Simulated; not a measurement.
Input:

Input:
```yaml
crystal:
  periodic: [false, false, false]
  atoms:
    - {symbol: O, position_ang: [0.00797430, 0.03127390, 1.17113953]}
    - {symbol: C, position_ang: [0.01594649, 1.23699325, 0.39861600]}
    - {symbol: C, position_ang: [-0.00912020, -1.05942675, 0.35440347]}
    - {symbol: C, position_ang: [0.00238201, 0.77005062, -0.90890318]}
    - {symbol: C, position_ang: [-0.01334858, -0.66592199, -0.94516083]}
    - {symbol: H, position_ang: [-0.01658194, -2.03380540, 0.82240935]}
    - {symbol: H, position_ang: [0.00366830, 1.41506903, -1.77894846]}
    - {symbol: H, position_ang: [-0.02603907, -1.32162564, -1.80630991]}
basis:
  gaussian:
    orbitals: def2-TZVPD
hamiltonian:
  xc: {name: wB97X-V}
total_charge: -1
output: {forces: true}
```

Which total energy does the run end on?

-229.40323 Eh (wB97X-V/def2-TZVPD). The basis has 215 functions. The run takes very roughly 21 core-seconds.
